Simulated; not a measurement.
**CH4BCl: ladder of basis sets**

Wanted for CH4BCl: a ladder of basis sets.

Program: an electronic-structure code, driven from Python. The levels of theory stand in the script. These are calculated values, not measurements.

## 1. The system

Bond lengths: B1–C2 1.538 Å, C2–Cl3 1.768 Å, B1–H4 1.126 Å, B1–H5 1.237 Å, C2–H6 1.099 Å, C2–H7 1.101 Å. Angles: B1–C2–Cl3 110.4°, B1–C2–H6 107.9°, B1–C2–H7 111.5°, Cl3–C2–H6 109.3°, Cl3–C2–H7 108.6°, H6–C2–H7 109.2°, C2–B1–H4 122.2°, C2–B1–H5 121.4°, H4–B1–H5 116.4°.

No structure file is read: the coordinates are typed or built in the script.

## 2. The code

ch4bcl.py

```python
"""How the energy of CH4BCl converges with the basis."""

from dataclasses import dataclass

import dft as az
from ase import Atoms


@dataclass(frozen=True)
class Settings:
    level: str = "mp2"


settings = Settings()

atoms = Atoms(["B", "C", "Cl", "H", "H", "H", "H"], positions=[
    (-0.6575, -0.054, -0.6114),
    (0.4462, -0.1487, 0.4559),
    (1.2802, 1.4022, 0.6174),
    (-1.3137, -0.9302, -0.8757),
    (-0.8935, 1.007, -1.2015),
    (1.1643, -0.9145, 0.1319),
    (0.0353, -0.4297, 1.4376),
])
system = az.Crystal.molecule_from_ase(atoms)

calc = system.calculation().correlation(settings.level)

energies = {}
for basis in ["cc-pVDZ", "cc-pVTZ"]:
    report = calc.basis(gaussian=basis).run(threads=1).report
    size = report["n_frozen"] + report["n_occupied"][0] + report["n_virtual"][0]
    energies[basis] = (report["reference_energy_ev"] / 27.211386246, report["free_energy_ev"] / 27.211386246)
    print(f"{basis:14s} {size:4d} orbitals  reference {energies[basis][0]:14.6f} Ha  total {energies[basis][1]:14.6f} Ha")

# two-point extrapolation: the basis-set error of the correlation energy falls as X^-3
small, large = (energies[b][1] - energies[b][0] for b in ("cc-pVDZ", "cc-pVTZ"))
limit = (3 ** 3 * large - 2 ** 3 * small) / (3 ** 3 - 2 ** 3)
print(f"correlation energy: {small:.6f} and {large:.6f} Ha, extrapolated {limit:.6f} Ha")
print(f"share caught by the larger set: {100 * large / limit:.1f} %")
```

## 3. The calls as engine input

The engine receives this input (first run):

```yaml
crystal:
  periodic: [false, false, false]
  atoms:
    - { symbol: B, position_ang: [-0.6575, -0.054, -0.6114] }
    - { symbol: C, position_ang: [0.4462, -0.1487, 0.4559] }
    - { symbol: Cl, position_ang: [1.2802, 1.4022, 0.6174] }
    - { symbol: H, position_ang: [-1.3137, -0.9302, -0.8757] }
    - { symbol: H, position_ang: [-0.8935, 1.007, -1.2015] }
    - { symbol: H, position_ang: [1.1643, -0.9145, 0.1319] }
    - { symbol: H, position_ang: [0.0353, -0.4297, 1.4376] }
basis:
  gaussian:
    orbitals: cc-pVDZ
correlation:
  method: mp2
```

## 4. Launch

Started as:

```console
$ python ch4bcl.py
```

Log:

```text
cc-pVDZ          66 orbitals  reference    -524.358993 Ha  total    -524.718335 Ha
cc-pVTZ         150 orbitals  reference    -524.394413 Ha  total    -524.858766 Ha
correlation energy: -0.359342 and -0.464354 Ha, extrapolated -0.508569 Ha
share caught by the larger set: 91.3 %
```

Wall time 3 s (1 thread of Arm Neoverse V1, shared host); peak memory 0.3 GiB.

## 5. Inputs of later runs

The engine's inputs for the other runs:

Run 2, against run 1:

```diff
@@ -13 +13 @@
-    orbitals: cc-pVDZ
+    orbitals: cc-pVTZ
```

## 6. Run by run

The 2 runs, in the order started:

```
run    basis  energy (eV)  iterations in all  CPU time (s)
  1  cc-pVDZ  -14278.3133                 10          0.49
  2  cc-pVTZ  -14282.1346                 11             2
```

Correlation energies (total less mean field):

```
  basis  correlation (eV)  share of the last  miss against the last (eV)  CPU time (s)
cc-pVDZ            -9.778             77.4 %                      +2.857          0.49
cc-pVTZ           -12.636            100.0 %                      +0.000             2
```

## 7. Summary of results

| quantity | value |
| --- | --- |
| extrapolated correlation energy | -0.508569 Ha |
| runs compared | 2 |
| correlation energy, last run | -12.636 eV |

In words: Against cc-pVDZ: cc-pVTZ -140.4 mHa. The last step alone is -140.43 mHa. Notes:
- The geometry is a force-field or estimated start, not a minimum of this method, and the last set is no limit. Much of the fall in a total is atomic energy, which cancels in bond and reaction energies.
- Inner cores stay frozen, so this is valence correlation.
- For Al to Cl the sets with a tight d function, cc-pV(X+d)Z, are usual.
- An extrapolation from small basis sets is rough.
